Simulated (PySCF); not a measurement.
Isomers of C5H7Cl.

All values: B3LYP/def2-SVPD (PySCF) at PBE0-D3(BJ)/def2-SVP geometries, gas phase, one conformer each. Core orbitals are frozen in the response; Δα² is half the sum of the squared differences of the principal polarisabilities.

Question: Rank by vertical ionisation energy (ΔSCF), highest first.
A. `[Cl:1][C:2]1=[CH:3][CH2:4][CH2:5][CH2:6]1` with C2–C3–C4–C5 -13°, C3–C4–C5–C6 21°, C4–C5–C6–C2 -21°, Cl1–C2–C6–C5 -169°
B. `C[C@@]12C[C@@H]1[C@@H]2Cl`
C. `C[C@]1(Cl)C=CC1`

Answer: C (9.60 eV), B (9.45 eV), A (8.84 eV).

Question: Rank by HOMO energy, lowest first.
A. `C[C@@]12C[C@@H]1[C@@H]2Cl`
B. `Cl[C@@H]1CC12CC2`
C. `[Cl:1][C:2]1=[CH:3][CH2:4][CH2:5][CH2:6]1` with C2–C3–C4–C5 -13°, C3–C4–C5–C6 21°, C4–C5–C6–C2 -21°, Cl1–C2–C6–C5 -169°
D. `[CH2:1]=[C:2]([Cl:3])/[CH:4]=[CH:5]\[CH3:6]` with C1–C2–C4–C5 -179°

Answer: B (-7.47 eV), A (-7.30 eV), C (-6.66 eV), D (-6.51 eV).

All values together:

```json
{"SMILES": "C[C@]1(Cl)C=CC1", "μ (D)": "2.32", "HOMO (eV)": "-7.39", "LUMO (eV)": "-0.60", "α (Å³)": "10.74", "Δα (Å³)": "2.36", "ΔSCF removal energy (eV)": "9.60"}
{"SMILES": "Cl[C@@H]1CC12CC2", "μ (D)": "2.07", "HOMO (eV)": "-7.47", "LUMO (eV)": "0.36", "α (Å³)": "10.56", "Δα (Å³)": "2.75", "ΔSCF removal energy (eV)": "9.65"}
{"SMILES": "ClC1=CCCC1", "μ (D)": "1.90", "HOMO (eV)": "-6.66", "LUMO (eV)": "-0.12", "α (Å³)": "10.74", "Δα (Å³)": "4.67", "ΔSCF removal energy (eV)": "8.84"}
{"SMILES": "C[C@@]12C[C@@H]1[C@@H]2Cl", "μ (D)": "3.15", "HOMO (eV)": "-7.30", "LUMO (eV)": "0.33", "α (Å³)": "10.55", "Δα (Å³)": "2.82", "ΔSCF removal energy (eV)": "9.45"}
{"SMILES": "C=C(Cl)/C=C\\C", "μ (D)": "1.27", "HOMO (eV)": "-6.51", "LUMO (eV)": "-1.40", "α (Å³)": "12.04", "Δα (Å³)": "8.14", "ΔSCF removal energy (eV)": "–"}
```

Conformers: `[Cl:1][C:2]1=[CH:3][CH2:4][CH2:5][CH2:6]1` with C2–C3–C4–C5 -13°, C3–C4–C5–C6 21°, C4–C5–C6–C2 -21°, Cl1–C2–C6–C5 -169°; `[CH2:1]=[C:2]([Cl:3])/[CH:4]=[CH:5]\[CH3:6]` with C1–C2–C4–C5 -179°.

A dash marks a removal energy that wasn't run or isn't settled.

Cost: 5 timed runs behind this (TDDFT B3LYP/def2-SVPD; inputs of 13 atoms) took 36 s to 2.9 min of wall time each (median 2.4 min), on one thread (processor not recorded).
